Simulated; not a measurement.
**CO ··· CH$_{3}$Cl**

The pair of CO (SMILES [C-]#[O+], atoms 1–2) and CH$_{3}$Cl (SMILES CCl, atoms 3–7), both closed shells, in one local arrangement (a lower one may exist), relaxed at PBE0-D4/def2-TZVP:

```
7
angstrom
C 0.0166 0.2920 -2.9204
O 0.8739 -0.1651 -2.3544
C -0.0624 -0.0868 1.1211
Cl -1.4603 0.6558 0.3214
H -0.3961 -0.9808 1.6424
H 0.3538 0.6287 1.8262
H 0.6746 -0.3437 0.3637
```

Program: an electronic-structure code. Basis: def2-TZVPPD, with def2-QZVPPD for the basis limit. Cores are frozen in the correlated methods. B3LYP uses VWN-RPA correlation. Extrapolation: Hartree–Fock as exp(−7.88 √X), correlation as X^−2.97. Interaction energies count from these two fragments, frozen as in the pair, with the counterpoise correction; negative means bound.

(1) What is the interaction energy by CCSD(T) at an estimated basis limit (MP2 extrapolated from triple and quadruple zeta, plus CCSD(T) − MP2 in triple zeta)? (To be estimated.)

(2) Which atoms make the shortest contact between the fragments?

No T1 diagnostic of these runs exceeds 0.020.

Answers

(1) The calculation gives: -4.1 kJ/mol. Hartree–Fock alone gives 0.3 kJ/mol at the basis limit, so without correlation the pair would not bind at this distance. It counts from the two fragments frozen as in the pair.

The same quantity by other methods in triple zeta, and each one's difference from that estimate:
```tsv
method	E_int (kJ/mol)	difference
PBE-D4	-4.9	-0.8
revPBE-D4	-3.5	0.6
BLYP-D4	-3.6	0.5
r2SCAN-D4	-4.1	0.1
B97M-V	-4.6	-0.5
PBE0-D4	-4.7	-0.6
B3LYP-D4	-4.4	-0.2
HSE06-D4	-4.7	-0.6
wB97X-V	-4.6	-0.4
wB97M-V	-4.3	-0.2
B2PLYP	-1.2	2.9
HF	0.3	4.4
MP2	-3.1	1.1
CCSD	-2.6	1.5
CCSD(T)	-3.3	0.8
```
Differences are method less estimate.

(2) O2 and H7, 2.73 Å apart.

Basis-set superposition shift (counterpoise-corrected less uncorrected): CCSD(T) 1.2; MP2 1.2; HF 0.1; PBE0-D4 0.1; wB97M-V 0.1 kJ/mol.

For scale, one of the runs: CCSD(T)/def2-TZVPPD, 216 basis functions, launched by `dft run in.yaml --threads 4 --pin off --events-out ev --progress --plain --max-ram 9574MiB`. Time: 53 s of wall clock on 4 CPU threads of an Arm Neoverse V1; the host was shared. Peak host memory: 3.2 GiB.
